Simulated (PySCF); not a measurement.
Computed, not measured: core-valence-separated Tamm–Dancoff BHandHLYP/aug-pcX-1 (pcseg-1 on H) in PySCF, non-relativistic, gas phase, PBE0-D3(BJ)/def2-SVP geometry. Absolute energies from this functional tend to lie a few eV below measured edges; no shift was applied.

Main lines of an unknown, eV (oscillator strength): C K: 282.0 (0.058), 282.2 (0.045), 282.2 (0.054), 282.6 (0.051), 283.2 (0.071); O K: 528.1 (0.048). Listed: the first five lines at most of each edge with a tenth or more of its strongest line's intensity; roots within 0.03 eV on the same or equivalent atoms are summed. Only the lowest roots were sought, and the top ones are left out.

Question: Which candidate gives them?
A. `Cc1ccoc1`
B. `C=C/C=C/C=O`
C. `c1c(C)occ1`
D. `C1C=COC=C1`

Answer: B. 

- `C=C/C=C/C=O`: C K: 282.0 (0.058), 282.2 (0.045), 282.2 (0.054), 282.6 (0.051), 283.2 (0.071); O K: 528.1 (0.048). First C line listed at 282.0 eV, hole on the terminal =CH2 carbon (1s→π*); first O line listed at 528.1 eV, hole on the aldehyde oxygen (1s→π*).
- `Cc1ccco1`: C K: 283.6 (0.049), 283.8 (0.060), 284.4 (0.061), 284.5 (0.069), 285.7 (0.014); O K: 532.9 (0.032), 536.4 (0.008), 536.6 (0.011). First C line listed at 283.6 eV, hole on the aromatic CH carbon (1s→π*); first O line listed at 532.9 eV, hole on the furan-type oxygen.
- `C1=COC=CC1`: C K: 283.1 (0.113), 284.4 (0.134), 285.6 (0.031), 286.5 (0.029), 287.2 (0.046); O K: 534.4 (0.025), 535.5 (0.012). First C line listed at 283.1 eV, hole on the alkene CH carbon; first O line listed at 534.4 eV, hole on the cyclic ether oxygen.
- `Cc1ccoc1`: C K: 283.6 (0.047), 283.8 (0.065), 284.4 (0.062), 284.5 (0.063), 285.8 (0.016); O K: 532.9 (0.032), 536.2 (0.006), 536.3 (0.005), 536.6 (0.003), 537.0 (0.011). First C line listed at 283.6 eV, hole on the aromatic CH carbon (1s→π*); first O line listed at 532.9 eV, hole on the furan-type oxygen.

One conformer each; other structures than these candidates weren't tested.

The values belong to the conformer `[CH2:1]=[CH:2]/[CH:3]=[CH:4]/[CH:5]=[O:6]`: C1–C2–C3–C4 180°, C3–C4–C5–O6 179°.

Run times: 4 timed runs behind this (inputs of 12 atoms) took 16 to 49 s of wall time each, on one thread of Arm Neoverse V1 (where recorded). Some hosts were shared with other jobs.
